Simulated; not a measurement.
We consider antifluorite Na2Se, described by HSE06+SOC (plane waves, PAW).

From the output:

```
WARN output.stress: scf.exx.energy_threshold = 1e-6 eV is looser than the 3e-8 eV advised for a stress under a hybrid functional (1e-8 eV for each atom of the …
Crystal: 3 atoms, lattice volume = 79.415 Å³
Basis set: ecut = 460 eV, 1807 PW (Γ), exchange–correlation on 72×72×72 points (8 copies of the dense FFT grid, shifted against one another)
Bands: 42, of which v1, the nominal top of the filled ones, is band 34 counted from 1 (33 counted from 0)
Symmetry: 48 space group operations + 48 with time reversal
k-points: 16 of 216
Initial density: superposition of atomic densities (chi_scale 0.1, normalization cell, long waves kept (reshape's long-wave potential 0.00 eV rms))
Crystal: 3 atoms, lattice volume = 79.415 Å³
Initial density: handed on by an earlier stage of this run
Crystal: 3 atoms, lattice volume = 79.415 Å³
SCF 3 converged in 6 iterations: F = -8446.344220 eV  dr2 = 1.47e-11
Free energy (F): -8446.344220 eV
Internal energy: -8446.344220 eV  (E = F + TS)
E sigma→0 (E₀):  -8446.344220 eV
Fermi energy:    3.537765 eV
--- Forces (eV/Å), atoms counted from 1 ---
  atom   1  Na     0.00000000     0.00000000    -0.00000000
  atom   2  Na    -0.00000000     0.00000000     0.00000000
  atom   3  Se     0.00000000    -0.00000000     0.00000000
--- Stress (GPa, compression-positive) ---
       -0.243102      -0.000000       0.000000
       -0.000000      -0.243102      -0.000000
        0.000000      -0.000000      -0.243102
  P = ⅓ Tr σ = -0.2431 GPa (-2.431 kbar)
```

**Question.** Write an input file that produces this run.

**Answer.** Several could match; the one computed here: 
Input:
```yaml
crystal:
  lattice:
    - [0.0, 3.4116, 3.4116]
    - [3.4116, 0.0, 3.4116]
    - [3.4116, 3.4116, 0.0]
  atoms:
    - { symbol: Na, position: [0.25, 0.25, 0.25] }
    - { symbol: Na, position: [0.75, 0.75, 0.75] }
    - { symbol: Se, position: [0.0, 0.0, 0.0] }
basis:
  ecutwfc: 460
  ecutrho_ratio: 4
  xc_grid: 2
kpoints:
  mp_grid: { grid: [6, 6, 6] }
hamiltonian:
  xc: hse06
  dispersion: none
  pseudopotentials: { kind: paw }
scf:
  occupations: { method: fermi_dirac, width: 0.01 }
  convergence: { dr2_threshold: 0.0000000003 }
output:
  forces: true
  stress: true
  eigenvalues: true
magnetization:
  noncollinear: true
  spin_orbit: true
```

The PAW data were made under PBE.

Note: cell and atoms aren't relaxed at this level (pressure -0.2 GPa).
